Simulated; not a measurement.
# Which isomer of BH4NO gives these data?

These gas-phase data were calculated for one isomer of BH4NO at PBE0-D4/def2-TZVP (harmonic, unscaled wavenumbers; equilibrium rotational constants with average atomic masses):

* rotational constants: 59.31, 9.655, 8.303 GHz
* all wavenumbers above 1500 cm⁻¹: 3934, 3746, 3633, 2583, 1631

Candidates:

(1) `NBO`, a singlet
(2) `[NH3+][BH-]=O`, a singlet

Question: Which structure fits?

Answer: Candidate (1). 2 modes lie between 3250 and 3800 cm⁻¹, one for each N–H bond, while (2) has 3.

The same quantities for all candidates:

|  | rotational constants (GHz) | wavenumbers above 1500 cm⁻¹ | E above the lowest, PBE0-D4/def2-TZVP (kcal/mol) |
| --- | --- | --- | --- |
| (1) | 59.31, 9.655, 8.303 | 3934, 3746, 3633, 2583, 1631 | 0.0 |
| (2) | 47.06, 8.944, 7.833 | 3587, 3586, 3453, 2566, 1695, 1652, 1633 | 32.7 |

Harmonic stretches to hydrogen usually lie a few per cent above observed fundamentals. Each candidate is one conformer. Programs: an electronic-structure code.

Run times: 4 timed runs behind this (inputs of 7 atoms) took 13 to 65 s of wall time each, on 2 threads of Arm Neoverse N1. The hosts were shared, so the times are rough. The program was a development build.
